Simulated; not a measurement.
input.yaml

```yaml
crystal:
  periodic: [false, false, false]
  atoms:
    - { symbol: Si, position_ang: [-0.743966, 0.040819, 0.350226] }
    - { symbol: H, position_ang: [1.58791, 0.165597, 1.6274] }
    - { symbol: "N", position_ang: [2.236642, 0.011816, 0.828127] }
    - { symbol: H, position_ang: [1.988688, -0.890756, 0.40539] }
    - { symbol: H, position_ang: [2.053287, 0.74358, 0.1324] }
    - { symbol: H, position_ang: [-0.377091, 0.940135, -0.859714] }
    - { symbol: "N", position_ang: [-0.895498, -1.392219, -0.63129] }
    - { symbol: H, position_ang: [-1.197623, -2.281303, -0.229946] }
    - { symbol: H, position_ang: [-0.734148, -1.46717, -1.636993] }
basis:
  gaussian: { orbitals: "6-31G*" }
hamiltonian:
  xc: pbe
relax:
  f_tol: 0.03
  max_steps: 50
```

Launched with:

```bash
$ dft run input.yaml --threads 1 --pin off --max-ram 2048MiB --backend cpu --events-out ev --progress --plain --runs-dir out
```

Hardware: 1 thread of Arm Neoverse V2, on a shared host.

Q: Roughly how long does this run take, and how much memory?

A: 20 s, with a peak of 0.11 GiB, for 11 ionic steps.
